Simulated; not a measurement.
C₂H₃F₂, SMILES `[CH2]C(F)F` radical. Total charge 0; spin multiplicity 2.

Z-matrix (Å, degrees):
```
C
F 1 1.362
F 1 1.361 2 107.7
C 1 1.473 2 110.7 3 121.1
H 1 1.100 2 106.8 3 -114.5
H 4 1.080 1 119.5 2 -151.6
H 4 1.081 1 119.4 2 35.8
```

Question: What are the harmonic wavenumbers in cm⁻¹ at PBE0-D4/def2-TZVP (finite differences of forces, unscaled)? (Best estimate.)

Answer: The calculation gave: 47, 392, 428, 500, 649, 912, 991, 1150, 1172, 1370, 1374, 1442, 3011, 3189, 3310.

Question: Is this a minimum?

Answer: Yes, all 15 modes are real.

Question: Give the ideal-gas thermochemistry at 298.15 K and 1 bar (rigid rotor, harmonic oscillator; point group Cs, symmetry number 1).

Answer: Zero-point energy 119.3 kJ/mol; H(298) − E = 134.3 kJ/mol; entropy 301.4 J/(mol·K), of which translation 160.9, rotation 100.3, vibration 34.4, electronic 5.8; G(298) − E = 44.4 kJ/mol. Modes under 100 cm⁻¹ are hindered rotations or soft bends, so the harmonic entropy is rough.

Question: Rotational constants (cm⁻¹)?

Answer: 0.3279, 0.3243, 0.1777.

Wall times of runs on this molecule (7 atoms): PBE0-D4/def2-TZVP relaxation, 14 s; PBE0-D4/def2-TZVP vibrational analysis, 71 s. They ran on 2 threads of AMD EPYC 7R13. The hosts were shared, and the program was a development build.
